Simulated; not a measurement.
**CHSi (doublet): trial inputs and their diagnosis at distance Si1–C2 = 3.058 Å**

2 inputs are run for CHSi (doublet) as typed; the log has to tell whether the result can be used and what must change.

Program: an electronic-structure code, Gaussian basis. Level of theory: the settings change from run to run. These are calculated values, not measurements.

26 further runs of the same task are left out: 6 for a known fault of the program, 3 for a mislabelled method, 12 that didn't finish, 5 set aside as unsound or not needed.

## 1. The geometry

The geometry derives from a PBE0/def2-TZVP stationary point (not a proven minimum). One bond is set to the value named and the two fragments are kept rigid.

3 atoms, charge 0, spin multiplicity 2.

Atoms are counted from 1 here; the program's logs count them from 0.

Bond lengths: C2–H3 1.079 Å.

## 2. Input 1

in.yaml reads:

```yaml
crystal:
  periodic: [false, false, false]
  atoms:
    - {symbol: Si, position_ang: [0.000000, 0.000000, 2.398474]}
    - {symbol: C, position_ang: [0.000000, 0.000000, -0.659526]}
    - {symbol: H, position_ang: [0.000000, 0.000000, -1.738949]}
basis:
  gaussian: {orbitals: "6-31++G**"}
magnetization: {spin_polarized: false, initial_magnetization: 1}
hamiltonian: {xc: r2scan}
correlation: {method: sc_nevpt2, electrons: outside_noble_gas, active_space: {window: {electrons: 3, orbitals: 3}}}
```

Started as:

```sh
> dft run in.yaml --threads 1 --pin off --events-out ev --progress --plain --max-ram 2393MiB
```

The program printed:

```text
Error: invalid value for `correlation.active_space`: it starts from restricted Hartree–Fock orbitals; set hamiltonian.xc: hf without magnetization.spin_polarized
```

Wall time 0.03 s (1 thread of Arm Neoverse N1, shared host).

Diagnosis: The run was refused. An active space is asked on a functional's orbitals. Cure: start from Hartree-Fock.

## 3. Input 2

in.yaml reads:

```yaml
crystal:
  periodic: [false, false, false]
  atoms:
    - {symbol: Si, position_ang: [0.000000, 0.000000, 2.398474]}
    - {symbol: C, position_ang: [0.000000, 0.000000, -0.659526]}
    - {symbol: H, position_ang: [0.000000, 0.000000, -1.738949]}
basis:
  gaussian: {orbitals: def2-SVP}
correlation: {method: fic_mrcisd_q, electrons: valence, active_space: {window: {electrons: 3, orbitals: 3}}}
magnetization: {spin_polarized: true, initial_magnetization: 1}
```

Same command.

The program printed:

```text
Error: invalid value for `correlation.active_space`: it starts from restricted Hartree–Fock orbitals; set hamiltonian.xc: hf without magnetization.spin_polarized
```

Run time: 0.03 s. Hardware: 1 thread of Arm Neoverse N1, shared host.

**Diagnosis.** The run was refused. An active space is asked on unrestricted orbitals. Cure: drop spin_polarized: true.

## 4. Summary

| input | level | ended | cause | time |
| --- | --- | --- | --- | --- |
| 1 | NEVPT2(3,3)/6-31++G** | refused | an active space is asked on a functional's orbitals | 0.03 s |
| 2 | MRCISD+Q(3,3)/def2-SVP | refused | an active space is asked on unrestricted orbitals | 0.03 s |

2 refused.
